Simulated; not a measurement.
# Molecular dynamics, step by step

C2H3ClO (SMILES [C-]#[O+].CCl), singlet, SPW92/cc-pVDZ. Settings (timestep in fs, temperature in K; T counts 15 degrees of freedom):

```yaml
hamiltonian: {xc: lda}
md: {n_steps: 40, timestep: 0.75, temperature: 100, ensemble: nve, seed: 859, initial_velocities: maxwell_boltzmann}
```

Start (the SMILES describes the start alone):

```json
{"atom": "C1", "x (Å)": "0.0166", "y (Å)": "0.2920", "z (Å)": "-2.9204"}
{"atom": "O2", "x (Å)": "0.8739", "y (Å)": "-0.1651", "z (Å)": "-2.3544"}
{"atom": "C3", "x (Å)": "-0.0624", "y (Å)": "-0.0868", "z (Å)": "1.1211"}
{"atom": "Cl4", "x (Å)": "-1.4603", "y (Å)": "0.6558", "z (Å)": "0.3214"}
{"atom": "H5", "x (Å)": "-0.3961", "y (Å)": "-0.9808", "z (Å)": "1.6424"}
{"atom": "H6", "x (Å)": "0.3538", "y (Å)": "0.6287", "z (Å)": "1.8262"}
{"atom": "H7", "x (Å)": "0.6746", "y (Å)": "-0.3437", "z (Å)": "0.3637"}
```

```tsv
step	time (fs)	potential energy less the start (meV)	kinetic energy (meV)	T (K)
0	0.00	0.0	64.6	100
2	1.50	10.1	54.4	84
4	3.00	11.4	53.1	82
6	4.50	6.8	57.7	89
8	6.00	-5.1	69.3	107
10	7.50	-6.5	70.5	109
12	9.00	18.1	46.5	72
14	10.50	32.8	32.6	50
16	12.00	-3.8	68.2	106
18	13.50	-40.8	104.2	161
20	15.00	-20.1	84.1	130
22	16.50	20.4	44.8	69
24	18.00	18.3	46.6	72
26	19.50	-11.6	75.5	117
28	21.00	-18.3	82.5	128
30	22.50	-12.7	77.2	120
32	24.00	-11.1	75.2	116
34	25.50	2.7	61.8	96
36	27.00	7.0	58.1	90
38	28.50	-21.7	86.0	133
40	30.00	-42.0	105.3	163
```

Step 16, positions (Å) and forces (eV/Å):

```tsv
atom	x	y	z	Fx	Fy	Fz
C1	0.018	0.310	-2.935	1.620	-0.942	1.267
O2	0.870	-0.179	-2.317	-1.655	0.943	-1.117
C3	-0.055	-0.081	1.087	-0.075	0.002	-0.174
Cl4	-1.464	0.654	0.325	-0.242	0.107	-0.111
H5	-0.345	-0.981	1.635	-0.224	-0.390	0.212
H6	0.408	0.630	1.773	0.195	0.429	0.352
H7	0.656	-0.343	0.299	0.380	-0.148	-0.429
```

Step 24, positions (Å) and forces (eV/Å):

```
atom       x       y       z      Fx      Fy      Fz
  C1   0.046   0.304  -2.919  -2.513   1.489  -1.836
  O2   0.847  -0.174  -2.310   2.475  -1.486   1.974
  C3  -0.034  -0.084   1.072   0.092   0.056  -0.197
 Cl4  -1.469   0.654   0.324  -0.160   0.089  -0.114
  H5  -0.381  -0.996   1.620   0.310   0.293  -0.093
  H6   0.417   0.685   1.753  -0.063  -0.480  -0.216
  H7   0.657  -0.348   0.226  -0.142   0.039   0.482
```

Step 32, positions (Å) and forces (eV/Å):

```csv
atom,x,y,z,Fx,Fy,Fz
C1,0.032,0.321,-2.932,1.836,-1.151,1.553
O2,0.854,-0.188,-2.280,-1.869,1.150,-1.406
C3,-0.016,-0.086,1.050,-0.572,0.123,-0.237
Cl4,-1.476,0.655,0.323,0.158,-0.044,-0.021
H5,-0.348,-0.977,1.609,0.074,-0.143,0.109
H6,0.439,0.657,1.719,0.182,0.136,0.190
H7,0.665,-0.360,0.230,0.192,-0.070,-0.187
```

Last step (40):

C1  (0.051, 0.318, -2.916)
O2  (0.835, -0.185, -2.267)
C3  (-0.009, -0.084, 1.023)
Cl4  (-1.481, 0.656, 0.322)
H5  (-0.287, -0.981, 1.616)
H6  (0.494, 0.636, 1.709)
H7  (0.700, -0.381, 0.214)
(Å)

The run took about 14 s on 4 CPU threads of an Arm Neoverse V1 (shared host).
